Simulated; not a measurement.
Debugging the interaction energy of a dimer with the counterpoise correction of CS (the Python package of the program (0.2.0)).

`dimer.py`
```python
"""Binding of a CS dimer at a trial geometry."""

import logging
import sys

import dft as az

logging.basicConfig(stream=sys.stdout, format="[%(levelname)s] %(message)s")
log = logging.getLogger("dft_job")
log.setLevel(logging.INFO)

FIRST = [
    ("C", (0.8992, 0.0, 0.0)),
    ("S", (-0.8992, 0.0, 0.0)),
]
SECOND = [
    ("C", (-4.4401, 0.2387, -2.6048)),
    ("S", (-4.3501, -0.4352, -0.9398)),
]

def energy(atoms, ghosts=()):
    molecule = az.Crystal.molecule()
    for symbol, xyz in atoms:
        molecule = molecule.atom(symbol, xyz)
    calc = (
        molecule.calculation()
        .basis(gaussian="def2-SVPD")  # atom-centred Gaussian functions
        .functional("PBE0", dispersion="d4")
    )
    deck = calc.input()
    if ghosts:
        deck = deck.set(az.key.basis.gaussian.ghost_atoms, [{"symbol": s, "position_ang": list(xyz)} for s, xyz in ghosts])
    return az.Session.from_dict(deck).plan().execute().report["energy_ev"]

# ghost atoms carry the functions of the partner
both = energy(FIRST + SECOND)
alone = energy(FIRST) + energy(SECOND)
ghosted = energy(FIRST, SECOND) + energy(SECOND, FIRST)
log.info(f"dimer {both:.6f} eV")
log.info(f"interaction, uncorrected   {23.060548 * (both - alone):8.3f} kcal/mol")
log.info(f"interaction, counterpoise  {23.060548 * (both - ghosted):8.3f} kcal/mol")
log.info(f"basis-set superposition    {23.060548 * (alone - ghosted):8.3f} kcal/mol")
```

Output of `python dimer.py`:
```text
Traceback (most recent call last):
  File "dimer.py", line 36, in <module>
    both = energy(FIRST + SECOND)
  File "dimer.py", line 33, in energy
    return az.Session.from_dict(deck).plan().execute().report["energy_ev"]
           ~~~~~~~~~~~~~~~~~~~~~~~~~~~~~~~~~~~~~~~~~~~~~~~~~~^^^^^^^^^^^^^
KeyError: 'energy_ev'
```

What is wrong, and how is it mended?

The fault: the report has no such key (the free energy stands under free_energy_ev). Mended:

```diff
--- before
+++ after
@@ -32,3 +32,3 @@
         deck = deck.set(az.key.basis.gaussian.ghost_atoms, [{"symbol": s, "position_ang": list(xyz)} for s, xyz in ghosts])
-    return az.Session.from_dict(deck).plan().execute().report["energy_ev"]
+    return az.Session.from_dict(deck).plan().execute().report["free_energy_ev"]
```

After the fix:

`python dimer.py` gives:
```text
[INFO] dimer -23718.821987 eV
[INFO] interaction, uncorrected     -1.036 kcal/mol
[INFO] interaction, counterpoise    -0.506 kcal/mol
[INFO] basis-set superposition       0.530 kcal/mol
```

Reading the output:
- Total energies depend on the basis set; only differences at equal settings carry meaning.
- The dimer is a generated trial pose of unrelaxed monomers, not a minimum, so the figure is no binding energy, and the basis set is small.
- Wall time of the script: 5.4 s on 1 thread of Arm Neoverse V2, with other jobs on the host, peak memory 0.23 GiB.
